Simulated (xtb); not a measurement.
Here is a job for xtb: a single point on the CH5S dication set to a quartet, an excited spin state (the ground state should be a doublet), at a geometry not relaxed for it.
```
$ xtb mol.xyz --gfn 2 --chrg 2 --uhf 3 --json

# file mol.xyz
7

C     -0.03747748     1.18530286    -0.11525700
S     -0.02095352    -0.61772925     0.15157957
H      1.25160297    -0.85395482    -0.24996242
H     -1.06827047     1.52354437    -0.03438541
H      0.54627907     1.64404919     0.67989192
H      0.37245221     1.44603148    -1.08584758
H     -0.54194256    -0.98781933    -1.04342765
```

Problem. What partial charges in atom order does xtb 6.7.1 with GFN2-xTB give?

Solution. C1 -0.18, S2 0.49, H3 0.36, H4 0.34, H5 0.34, H6 0.30, H7 0.36

Problem. What total energy does GFN2-xTB give?

Solution. -6.381352 Ha
